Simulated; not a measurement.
**Structure relaxation of Mg2Rh**

The calculation used DFT PBE, scalar-relativistic, plane waves, PAW.

Mg2Rh was placed on the Cu2Sb structure type (P4/nmm, No. 129), with Rh in place of Sb, Mg in place of Cu, at a guessed volume.

Input of the last, converged step (default PAW datasets):

```yaml
crystal:
  lattice:
    - [3.9051192796, 0.0, 0.0]
    - [0.0, 3.9051192796, 0.0]
    - [0.0, 0.0, 7.0739209963]
  atoms:
    - { symbol: Mg, position: [0.0, 0.0, 0.0] }
    - { symbol: Mg, position: [0.5, 0.5, 0.0] }
    - { symbol: Mg, position: [0.0, 0.5, 0.3563358322] }
    - { symbol: Mg, position: [0.5, 0.0, 0.6436641678] }
    - { symbol: Rh, position: [0.0, 0.5, 0.7372677797] }
    - { symbol: Rh, position: [0.5, 0.0, 0.2627322203] }
basis:
  ecutwfc: 420
kpoints:
  mp_grid: { grid: [10, 10, 6] }
hamiltonian:
  xc: pbe
scf:
  occupations: { method: gaussian, width: 0.1 }
output:
  forces: true
  stress: true
  eigenvalues: true
relax:
  adjacent_minimum: "off"
  f_tol: 0.01
  max_steps: 80
  cell: { stress_tol: 0.05 }
```

Launched as:

```bash
dft run input.yaml --threads 1 --pin off --max-ram 2560MiB --backend cpu --events-out ev --progress --plain --runs-dir out
```

It took 110 s on 1 thread of Arm Neoverse V1, on a shared host, peak memory 0.55 GiB.

The program printed at the end:

```
SCF converged after 6 iterations
Free energy (F): -20502.545758 eV
Harris-Foulkes:  -20502.545758 eV  (|F-HF|=0.00e0)
Internal energy: -20502.531992 eV  (E = F + TS)
E sigma→0 (E₀):  -20502.538875 eV
Entropy (-TS):   -0.013767 eV (-2.294 meV/atom)
Fermi energy:    9.927891 eV
--- Per-component energies (eV) ---
  E_band       = -1774.652006
  E_kinetic    = 1456.454654
  E_local      = -10551.045605  (includes V_loc(G=0)·N_el)
  E_nonlocal   = 1098.862400
  E_hartree    = 3792.995879
  E_xc         = -560.015994
  E_vxc        = -706.910252  (∫ρ·V_xc dr)
  E_paw        = -8346.033569  (= ΣΔE_a)
  E_vpaw       = -658.006770  (= ΣTr[D̂ρ^β])
  E_aug_tail   = 0.001771  (compensation charges beyond the density's cutoff)
  E_ewald      = -7393.751528
  E_smearing   = -0.013767  (= −TS)
  E_closure    =  0.000000  (closes the sum)
  Σ components = -20502.545758   (vs F -20502.545758, Δ=0.00e0)
--- Forces (eV/Å), atoms counted from 1 ---
  atom   1  Mg     0.00000000     0.00000000     0.00000000
  atom   2  Mg     0.00000000     0.00000000     0.00000000
  atom   3  Mg     0.00000000     0.00000000    -0.00007262
  atom   4  Mg     0.00000000     0.00000000     0.00007262
  atom   5  Rh     0.00000000     0.00000000    -0.00075086
  atom   6  Rh     0.00000000     0.00000000     0.00075086
  max |Σ_I F_I| component: 3.47e-18 eV/Å
--- Stress (GPa, compression-positive) ---
        0.005419       0.000000       0.000000
        0.000000       0.005419       0.000000
        0.000000       0.000000       0.004902
  P = ⅓ Tr σ = 0.0052 GPa (0.052 kbar)
--- Relaxed structure (4 steps of the walk, 4 accepted, 1 SCFs on fresh bases) ---
  F+E_penalty+E_count = -20502.54575825 eV   max|allowed force component| = 7.509e-4 eV/Å   (the final SCF, on the basis selected at the relaxed cell)
  cell:  # Å, volume = 107.8851 Å³
    - [3.889687, 0.000000, 0.0]
    - [0.000000, 3.889687, 0.0]
    - [0.0, 0.0, 7.130700]
  atoms:
    - { symbol: Mg, position: [0.000000, 0.000000, 0.000000] }
    - { symbol: Mg, position: [0.5, 0.5, 0.000000] }
    - { symbol: Mg, position: [0.000000, 0.5, 0.357237] }
    - { symbol: Mg, position: [0.5, 0.000000, 0.642763] }
    - { symbol: Rh, position: [0.000000, 0.5, 0.736972] }
    - { symbol: Rh, position: [0.5, 0.000000, 0.263028] }
```

Absolute energies hang on the potentials; compare differences alone.

The result has space group P4/nmm (No. 129). Mg on Wyckoff site a (2 atoms of the primitive cell) has 4 Rh at 2.70 Å, 4 Mg at 2.75 Å and 4 Mg at 3.20 Å; Mg on Wyckoff site c (2 atoms of the primitive cell) is coordinated by 5 Rh at 2.71–2.83 Å, 4 Mg at 3.20 Å and 4 Mg at 3.42 Å; Rh is coordinated by 9 Mg at 2.70–2.83 Å.

Against the elements it lies at -0.26 eV/atom. Energies over the elements count from the elements' standard structures at the same level, with no empirical corrections.

For metals, differences of a few meV/atom aren't resolved.

A structure relaxed within its symmetry needn't be a true minimum.